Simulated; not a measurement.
C3H5NS can be A, `C#CSCN`, or B, `C1=NCCS1`.

Calculated with an electronic-structure code (gas phase, PBE0-D4/def2-TZVP geometries, no zero-point term in ΔE). CCSD(T)/CBS is the MP2 limit (def2-TZVPP, def2-QZVPP) plus CCSD(T) − MP2 in def2-TZVPP, frozen cores. Functionals use def2-TZVPP. B3LYP here is the variant with VWN-RPA as its local correlation; programs differ in this. Each species was taken in one conformer, which may not be the lowest.

A:

```xyz
10

C    -0.1362    2.1300   -1.2094
C     0.4405    1.4990   -0.3576
S     1.2530    0.6103    0.8019
C     0.0150   -0.7710    1.0154
N    -0.3025   -1.5348   -0.1330
H    -0.6404    2.7074   -1.9475
H     0.4784   -1.3917    1.7845
H    -0.8829   -0.3107    1.4263
H    -0.7398   -0.9633   -0.8456
H     0.5148   -1.9750   -0.5350
```

B:

Z-matrix (Å, degrees):
```
C
N 1 1.452
C 1 1.535 2 110.3
H 1 1.097 2 107.4 3 -120.9
H 1 1.092 2 109.9 3 122.8
C 2 1.261 1 111.4 3 18.7
S 3 1.813 1 104.8 2 -24.6
H 3 1.092 1 112.0 2 92.8
H 3 1.089 1 112.7 2 -144.0
H 6 1.087 2 122.6 1 176.0
```

(1) Which is lower in electronic energy at CCSD(T)/CBS, and by how much? (An estimate is asked.)

(2) Give E(B) − E(A) in kcal/mol with B2PLYP, PBE0-D4, B3LYP-D4, CCSD/def2-TZVPP, HF/def2-TZVPP, PBE-D4, MP2/def2-TZVPP. (Best estimate.)

Largest T1 diagnostic: 0.014.

Answers

(1) Computed: B, by 37.4 kcal/mol.

(2) The program gave: B2PLYP -35.8, PBE0-D4 -41.3, B3LYP-D4 -36.0, CCSD/def2-TZVPP -37.8, HF/def2-TZVPP -35.4, PBE-D4 -39.6, MP2/def2-TZVPP -37.0. None reverses the order clearly.

The D4 term adds −0.9 kcal/mol with B3LYP and −0.4 kcal/mol with PBE0; it sums over pairs of atoms, weighted by their polarisabilities, and B3LYP, whose exchange is more repulsive, gets the larger term. From PBE to PBE0 (25 % exact exchange), in def2-TZVPP and without D4, E(B) − E(A) moves by −1.9 kcal/mol.

Wall-clock times of runs on species here (10 atoms): PBE-D4/def2-TZVPP single point (2 runs), 2.3 to 3 s each; PBE0-D4/def2-TZVPP single point (2 runs), 2.6 to 3 s each; B3LYP-D4/def2-TZVPP single point (2 runs), 4 to 6 s each; PBE0-D4/def2-TZVP relaxation (2 runs), 28 to 34 s each; CCSD(T)/def2-TZVPP single point (2 runs), 82 s to 1.7 min each; PBE0-D4/def2-TZVP vibrational analysis, 2.4 min. They ran on 4 threads of Arm Neoverse V1 (where recorded). Some hosts were shared with other jobs. The program was a development build.
